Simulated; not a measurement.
2H MoSe₂, treated with r²SCAN+SOC (PAW).

Numerical settings: plane-wave cutoff 560 eV, 12×12×4 k mesh (along the axes of the cell as run), Fermi–Dirac smearing 0.01 eV, PAW data made under PBE.

Cell (measured lattice):

```
CELL_PARAMETERS angstrom
     -1.64450    -2.84836     0.00000
     -1.64450     2.84836     0.00000
      0.00000     0.00000   -12.92700
ATOMIC_POSITIONS crystal
  Mo 0.33333 0.66667 0.25000
  Mo 0.66667 0.33333 0.75000
  Se 0.33333 0.66667 0.87900
  Se 0.66667 0.33333 0.37900
  Se 0.66667 0.33333 0.12100
  Se 0.33333 0.66667 0.62100
```

Q: Give the computed band gap, smallest direct gap on the k points sampled and Γ–Γ gap.

A: 
* **band gap**: 0.93 eV (indirect)
* **smallest direct gap on the k points sampled**: 1.48 eV
* **Γ–Γ gap**: 2.46 eV

Note: cell and atoms aren't relaxed at this level (largest force component 0.16 eV/Å, pressure 1.9 GPa).

The computed numbers hold no vibrational or temperature effects.

Cost on a shared machine: around 11 core-minutes (rough).
